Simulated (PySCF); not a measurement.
Screening by computed properties: pick the candidate that meets the target.

Species are written as SMILES; each is one conformer at its optimised geometry, gas phase, non-relativistic unless stated; the electronic structure was computed with PySCF and density fitting.

Dipoles, sizes and rotational constants follow the conformer. The torsions of the flexible species, by atom-mapped SMILES:
- `[CH3:1][C@@H:2]1[CH2:3][C@@H:4]1[SiH2:5][PH2:6]`: C3–C4–Si5–P6 -140°, H–P6–Si5–C4 -164°, H–P6–Si5–C4 -70°
- `[CH:1]#[C:2]/[CH:3]=[CH:4]\[C:5]([F:6])([F:7])[F:8]`: C3–C4–C5–F6 61°
- `[SiH3:1][O:2][SiH2:3][N:4]([SiH3:5])[SiH3:6]`: Si1–O2–Si3–N4 18°, O2–Si3–N4–Si5 -105°

(1) Wanted: dipole moment between 0.8 D and 9 D (B3LYP/def2-SVPD) and lowest singlet excitation above 3.2 eV (TDDFT B3LYP/def2-SVPD), at PBE0-D3(BJ)/def2-SVP geometries. Which candidate meets both?
A. `N#[C][Cu]<-[AsH3]`
B. `c1ccc2nccnc2c1`
C. `CC#[N]->[Cu][NH2]`
D. `C[C@@H]1C[C@@H]1[SiH2]P`

(2) Wanted: smallest rotational constant below 1.2 GHz (PBE0-D3(BJ)/def2-SVP) and static isotropic polarisability below 90 au (B3LYP/def2-SVPD), at PBE0-D3(BJ)/def2-SVP geometries. Which candidate meets both?
A. `C#C/C=C\C(F)(F)F`
B. `N#[C][Cu]<-[AsH3]`
C. `[SiH3]O[SiH2]N([SiH3])[SiH3]`
D. `C[C@@H]1C[C@@H]1[SiH2]P`

(3) Wanted: HOMO–LUMO gap between 5.6 eV and 6.5 eV (B3LYP/def2-SVPD) and electronic spatial extent ⟨r²⟩ about the centre of nuclear charge below 1170 bohr² (B3LYP/def2-SVPD), at PBE0-D3(BJ)/def2-SVP geometries. Which candidate meets both?
A. `N#[C][Cu]<-[AsH3]`
B. `C[C@@H]1C[C@@H]1[SiH2]P`
C. `n1ccnc2c1cccc2`
D. `CC#[N]->[Cu][NH2]`
E. `C#C/C=C\C(F)(F)F`

## Answers

(1) D. Computed values:
```csv
species,dipole moment,lowest singlet excitation
c1ccc2nccnc2c1,0.57 D,3.46 eV
C[C@@H]1C[C@@H]1[SiH2]P,1.06 D,6.29 eV
CC#[N]->[Cu][NH2],8.66 D,3.02 eV
N#[C][Cu]<-[AsH3],10.23 D,4.81 eV
```

(2) B. Computed values:
| species | smallest rotational constant | static isotropic polarisability |
| --- | --- | --- |
| [SiH3]O[SiH2]N([SiH3])[SiH3] | 0.859 GHz | 114.6 au |
| N#[C][Cu]<-[AsH3] | 0.976 GHz | 70.3 au |
| C[C@@H]1C[C@@H]1[SiH2]P | 1.117 GHz | 102.9 au |
| C#C/C=C\C(F)(F)F | 1.297 GHz | 64.0 au |

(3) A. Computed values:
| species | HOMO–LUMO gap | electronic spatial extent ⟨r²⟩ about the centre of nuclear charge |
| --- | --- | --- |
| CC#[N]->[Cu][NH2] | 3.85 eV | 984 bohr² |
| n1ccnc2c1cccc2 | 4.70 eV | 1210 bohr² |
| C#C/C=C\C(F)(F)F | 5.48 eV | 902 bohr² |
| N#[C][Cu]<-[AsH3] | 5.81 eV | 1036 bohr² |
| C[C@@H]1C[C@@H]1[SiH2]P | 7.15 eV | 1126 bohr² |

Wall-clock times with 7 to 17 atoms in the input: PBE0-D3(BJ)/def2-SVP geometry optimisation (4 runs), 24 s to 4.2 min each; TDDFT B3LYP/def2-SVPD (6 runs), 18 s to 4.1 min each. They ran on one thread of Arm Neoverse N1 (where recorded). The times give a sense of scale, and aren't a controlled comparison. Some hosts were shared with other jobs.
